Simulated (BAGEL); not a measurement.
# C4H11N (tert-butylamine): HF/6-31G(d) (density fitting with cc-pvqz-jkfit, spherical functions)

What is the vertical ionisation energy of C4H11N (tert-butylamine) at HF/6-31G* (density fitting with cc-pvqz-jkfit, spherical functions)? 

Program for the calculation: BAGEL 1.2.2.

## 1. The system as given

C4H11N: 16 atoms, total charge 0, spin state singlet. As SMILES, `CC(C)(C)N`. Geometry: relaxed at PBE0-D4/def2-TZVP. This is one conformer, not always the lowest.

Bond lengths: C1–C2 1.523 Å, C2–C3 1.523 Å, C2–C4 1.530 Å, C2–N5 1.464 Å, C1–H6 1.092 Å, C1–H7 1.094 Å, C1–H8 1.092 Å, C3–H9 1.094 Å, C3–H10 1.092 Å, C3–H11 1.092 Å, C4–H12 1.094 Å, C4–H13 1.094 Å, C4–H14 1.094 Å, N5–H15 1.014 Å, N5–H16 1.014 Å. Some angles: C1–C2–C3 110.0°, C1–C2–C4 109.8°, C1–C2–N5 107.4°, C3–C2–C4 109.8°, C3–C2–N5 107.4°, C4–C2–N5 112.4°, C2–C1–H6 110.3°, C2–C1–H7 110.8°, C2–C1–H8 111.0°, C2–C3–H9 110.8°.

## 2. A single-point energy at HF/6-31G(d) (density fitting with cc-pvqz-jkfit, spherical functions)

Input file input.json:

```json
{ "bagel" : [

{
  "title" : "molecule",
  "basis" : "6-31gs.json",
  "df_basis" : "cc-pvqz-jkfit",
  "angstrom" : "true",
  "geometry" : [
    { "atom" : "C", "xyz" : [      -0.239600,       0.658600,      -1.338700 ] },
    { "atom" : "C", "xyz" : [      -0.060500,       0.097800,       0.065900 ] },
    { "atom" : "C", "xyz" : [       1.355300,       0.368900,       0.557100 ] },
    { "atom" : "C", "xyz" : [      -0.325800,      -1.408700,       0.058800 ] },
    { "atom" : "N", "xyz" : [      -0.977400,       0.822100,       0.947900 ] },
    { "atom" : "H", "xyz" : [      -0.050800,       1.733700,      -1.344200 ] },
    { "atom" : "H", "xyz" : [      -1.260100,       0.490800,      -1.696400 ] },
    { "atom" : "H", "xyz" : [       0.443500,       0.177300,      -2.042300 ] },
    { "atom" : "H", "xyz" : [       1.492100,      -0.009500,       1.574800 ] },
    { "atom" : "H", "xyz" : [       1.554700,       1.442100,       0.564700 ] },
    { "atom" : "H", "xyz" : [       2.092300,      -0.121800,      -0.082800 ] },
    { "atom" : "H", "xyz" : [      -0.212700,      -1.824800,       1.064200 ] },
    { "atom" : "H", "xyz" : [       0.365500,      -1.938200,      -0.603300 ] },
    { "atom" : "H", "xyz" : [      -1.344000,      -1.619200,      -0.281400 ] },
    { "atom" : "H", "xyz" : [      -0.896300,       0.471000,       1.896000 ] },
    { "atom" : "H", "xyz" : [      -1.936300,       0.660000,       0.659900 ] }
  ]
},

{ "title" : "hf" },

{ "title" : "print", "file" : "orbitals.molden", "orbitals" : "true" }

]}
```

The basis set 6-31G* is read from a file made from the Basis Set Exchange's data (not shown).

Command:

```console
$ BAGEL_NUM_THREADS=1 BAGEL input.json > input.out
```

The program printed:

```text
* using 1 threads per process

  ===============================================================
  ===============================================================

  *** Geometry ***

  { "atom" : "C", "xyz" : [     -0.452778,      1.244574,     -2.529776 ] },
  { "atom" : "C", "xyz" : [     -0.114328,      0.184815,      0.124533 ] },
  { "atom" : "C", "xyz" : [      2.561146,      0.697120,      1.052766 ] },
  { "atom" : "C", "xyz" : [     -0.615673,     -2.662057,      0.111116 ] },
  { "atom" : "N", "xyz" : [     -1.847018,      1.553544,      1.791271 ] },
  { "atom" : "H", "xyz" : [     -0.095998,      3.276218,     -2.540170 ] },
  { "atom" : "H", "xyz" : [     -2.381244,      0.927478,     -3.205731 ] },
  { "atom" : "H", "xyz" : [      0.838094,      0.335048,     -3.859388 ] },
  { "atom" : "H", "xyz" : [      2.819660,     -0.017952,      2.975941 ] },
  { "atom" : "H", "xyz" : [      2.937957,      2.725174,      1.067128 ] },
  { "atom" : "H", "xyz" : [      3.953874,     -0.230169,     -0.156469 ] },
  { "atom" : "H", "xyz" : [     -0.401945,     -3.448372,      2.011047 ] },
  { "atom" : "H", "xyz" : [      0.690695,     -3.662667,     -1.140072 ] },
  { "atom" : "H", "xyz" : [     -2.539792,     -3.059845,     -0.531769 ] },
  { "atom" : "H", "xyz" : [     -1.693762,      0.890061,      3.582921 ] },
  { "atom" : "H", "xyz" : [     -3.659077,      1.247219,      1.247030 ] },

  Number of auxiliary basis functions:     1091

  Since a DF basis is specified, we compute 2- and 3-index integrals:
    o Being stored without compression. Storage requirement is 0.074 GB

  Number of basis functions:       92
  Number of electrons      :       42

    * METHOD: MOLECULE                             1.47

  *** RHF ***

  === Nuclear Repulsion ===
   200.5963751541

      * DIIS with orbital gradients will be used.

  === RHF iteration (6-31gs.json) ===
      0       -212.10232231          0.01759132           0.21
      1       -212.28160931          0.00740559           0.26
      2       -212.31746428          0.00189701           0.19
      3       -212.31979318          0.00033931           0.27
      4       -212.31987835          0.00005717           0.18
      5       -212.31988266          0.00001322           0.19
      6       -212.31988302          0.00000570           0.18
      7       -212.31988307          0.00000200           0.20
      8       -212.31988308          0.00000034           0.18
      9       -212.31988308          0.00000012           0.17
     10       -212.31988308          0.00000004           0.19
     11       -212.31988308          0.00000001           0.21
     12       -212.31988308          0.00000000           0.19
    * SCF iteration converged.

    * Permanent dipole moment:
           (    0.129595,     0.512052,    -0.030763) a.u.

    * METHOD: HF                                   3.09

    * METHOD: PRINT                                0.01

  ===============================================================
```

Wall time 5.4 s (1 thread of Intel Xeon 6975P-C (Granite Rapids), shared host); peak memory 0.25 GiB.

## 3. The doublet cation, same level

Input file job.json:

```json
{ "bagel" : [

{
  "title" : "molecule",
  "basis" : "6-31gs.json",
  "df_basis" : "cc-pvqz-jkfit",
  "angstrom" : true,
  "geometry" : [
    { "atom" : "C", "xyz" : [   -0.239600,    0.658600,   -1.338700 ] },
    { "atom" : "C", "xyz" : [   -0.060500,    0.097800,    0.065900 ] },
    { "atom" : "C", "xyz" : [    1.355300,    0.368900,    0.557100 ] },
    { "atom" : "C", "xyz" : [   -0.325800,   -1.408700,    0.058800 ] },
    { "atom" : "N", "xyz" : [   -0.977400,    0.822100,    0.947900 ] },
    { "atom" : "H", "xyz" : [   -0.050800,    1.733700,   -1.344200 ] },
    { "atom" : "H", "xyz" : [   -1.260100,    0.490800,   -1.696400 ] },
    { "atom" : "H", "xyz" : [    0.443500,    0.177300,   -2.042300 ] },
    { "atom" : "H", "xyz" : [    1.492100,   -0.009500,    1.574800 ] },
    { "atom" : "H", "xyz" : [    1.554700,    1.442100,    0.564700 ] },
    { "atom" : "H", "xyz" : [    2.092300,   -0.121800,   -0.082800 ] },
    { "atom" : "H", "xyz" : [   -0.212700,   -1.824800,    1.064200 ] },
    { "atom" : "H", "xyz" : [    0.365500,   -1.938200,   -0.603300 ] },
    { "atom" : "H", "xyz" : [   -1.344000,   -1.619200,   -0.281400 ] },
    { "atom" : "H", "xyz" : [   -0.896300,    0.471000,    1.896000 ] },
    { "atom" : "H", "xyz" : [   -1.936300,    0.660000,    0.659900 ] }
  ]
},
{
  "title" : "uhf",
  "charge" : 1,
  "nopen" : 1
},
{
  "title" : "print",
  "file" : "orbitals.molden",
  "orbitals" : true
}

]}
```

The basis set 6-31G* is read from a file made from the Basis Set Exchange's data (not shown).

Command:

```console
$ BAGEL_NUM_THREADS=1 BAGEL job.json > job.out
```

The program printed:

```text
* using 1 threads per process

  ===============================================================
  ===============================================================

  *** Geometry ***

  { "atom" : "C", "xyz" : [     -0.452778,      1.244574,     -2.529776 ] },
  { "atom" : "C", "xyz" : [     -0.114328,      0.184815,      0.124533 ] },
  { "atom" : "C", "xyz" : [      2.561146,      0.697120,      1.052766 ] },
  { "atom" : "C", "xyz" : [     -0.615673,     -2.662057,      0.111116 ] },
  { "atom" : "N", "xyz" : [     -1.847018,      1.553544,      1.791271 ] },
  { "atom" : "H", "xyz" : [     -0.095998,      3.276218,     -2.540170 ] },
  { "atom" : "H", "xyz" : [     -2.381244,      0.927478,     -3.205731 ] },
  { "atom" : "H", "xyz" : [      0.838094,      0.335048,     -3.859388 ] },
  { "atom" : "H", "xyz" : [      2.819660,     -0.017952,      2.975941 ] },
  { "atom" : "H", "xyz" : [      2.937957,      2.725174,      1.067128 ] },
  { "atom" : "H", "xyz" : [      3.953874,     -0.230169,     -0.156469 ] },
  { "atom" : "H", "xyz" : [     -0.401945,     -3.448372,      2.011047 ] },
  { "atom" : "H", "xyz" : [      0.690695,     -3.662667,     -1.140072 ] },
  { "atom" : "H", "xyz" : [     -2.539792,     -3.059845,     -0.531769 ] },
  { "atom" : "H", "xyz" : [     -1.693762,      0.890061,      3.582921 ] },
  { "atom" : "H", "xyz" : [     -3.659077,      1.247219,      1.247030 ] },

  Number of auxiliary basis functions:     1091

  Since a DF basis is specified, we compute 2- and 3-index integrals:
    o Being stored without compression. Storage requirement is 0.074 GB

  Number of basis functions:       92
  Number of electrons      :       42

    * METHOD: MOLECULE                             1.39

  *** Open-shell HF ***

  === Nuclear Repulsion ===
   200.5963751541

      * DIIS with orbital gradients will be used.

  === UHF iteration (6-31gs.json) ===
      0       -211.83207744          0.02755550           0.46
      1       -211.97509633          0.01284986           0.48
      2       -212.00180067          0.00639965           0.39
      3       -212.01401772          0.00306288           0.41
      4       -212.02097994          0.00179560           0.38
      5       -212.02555096          0.00092843           0.47
      6       -212.02694562          0.00037898           0.41
      7       -212.02698844          0.00010393           0.42
      8       -212.02700672          0.00004899           0.52
      9       -212.02701189          0.00001446           0.39
     10       -212.02701322          0.00000810           0.38
     11       -212.02701372          0.00000441           0.54
     12       -212.02701379          0.00000194           0.38
     13       -212.02701380          0.00000081           0.39
     14       -212.02701381          0.00000035           0.41
     15       -212.02701381          0.00000016           0.42
     16       -212.02701381          0.00000008           0.54
     17       -212.02701381          0.00000004           0.41
     18       -212.02701381          0.00000003           0.42
     19       -212.02701381          0.00000001           0.46
     20       -212.02701381          0.00000001           0.46
    * SCF iteration converged.

    * S^2 (UHF) is 0.7605

    * Permanent dipole moment:
           (    1.144350,    -0.244785,    -1.000144) a.u.

    * METHOD: UHF                                  9.63

    * METHOD: PRINT                                0.01

  ===============================================================
```

It took 12 s on 1 thread of Intel Xeon 6975P-C (Granite Rapids), shared host; peak memory 0.26 GiB.

## 4. What came out

At HF/6-31G* (density fitting with cc-pvqz-jkfit, spherical functions):

| quantity | value |
| --- | --- |
| singlet C4H11N: total energy | -212.31988 Eh |
| singlet C4H11N: dipole moment | 1.34 D |
| singlet C4H11N: HOMO energy | -10.38 eV |
| singlet C4H11N: LUMO energy | 5.60 eV |
| singlet C4H11N: HOMO–LUMO gap | 15.97 eV |
| doublet cation: total energy | -212.02701 Eh |
| doublet cation: ⟨S²⟩ | 0.760 |
| vertical ionisation energy (to the doublet cation) | 7.969 eV |

The vertical ionisation energy comes to 7.97 eV (769 kJ/mol). −ε(HOMO) before ionisation, 10.38 eV, is 2.41 eV above this ionisation energy.
